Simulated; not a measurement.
# Rock-salt SnTe (cubic form, which distorts at low temperature): Voigt–Reuss–Hill shear modulus by level of theory

No measured value is used here.

```json
[
 {"level (code)": "LDA", "value (GPa)": "33.4", "cell (Å³/atom)": "30.30"},
 {"level (code)": "PBE", "value (GPa)": "27.6", "cell (Å³/atom)": "32.93"},
 {"level (code)": "PBE+SOC", "value (GPa)": "27.3", "cell (Å³/atom)": "32.91"},
 {"level (code)": "PBEsol", "value (GPa)": "…", "cell (Å³/atom)": "31.08"},
 {"level (code)": "PBEsol+SOC", "value (GPa)": "…", "cell (Å³/atom)": "31.09"},
 {"level (code)": "r²SCAN", "value (GPa)": "30.9", "cell (Å³/atom)": "32.33"},
 {"level (code)": "HSE06", "value (GPa)": "30.8", "cell (Å³/atom)": "32.16"}
]
```

**Question.** Some entries are withheld; supply them.

**Answer.** 
- PBEsol, value (GPa): 31.4
- PBEsol+SOC, value (GPa): 30.1

LDA, PBE, PBE+SOC, PBEsol, PBEsol+SOC, r²SCAN, HSE06: symmetry holds this phase in the static calculation, where it need not be a minimum. PBE: the solid has no gap at this level, which affects its response. Each level is taken at its own relaxed cell. The k mesh is 10×10×10 for PBEsol+SOC, 8×8×8 for HSE06 and 20×20×20 for the rest, so the difference between PBEsol and PBEsol+SOC may come partly from the mesh and isn't a clean measure of spin–orbit coupling. The cutoff is 600 eV for r²SCAN and 520 eV for the rest. The program's density-functional and Hartree–Fock values are scalar-relativistic unless marked +SOC, with PAW data made under PBE.
